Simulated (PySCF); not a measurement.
Input file for PySCF: R-MP2/6-31G* on BH, a point of a bond scan (R = 1.233 Å).

```python
from pyscf import gto, scf, dft, mp
from pyscf.data.elements import chemcore

mol = gto.M(
    atom='''
    B    -0.00000000   -0.00000000   -0.20550988
    H     0.00000000    0.00000000    1.02754940
    ''',
    basis='6-31g*',
    cart=True,
    charge=0, spin=0, verbose=3, max_memory=1800)
mf = scf.RHF(mol)
mf.conv_tol = 1e-8
mf.max_cycle = 100
mf.kernel()
if not mf.converged:
    mf = mf.newton().run(mf.mo_coeff, mf.mo_occ)
pt = mp.MP2(mf, frozen=chemcore(mol)).run()
```

Task: Give the final energy of this run.

Result: -25.1720 hartree.
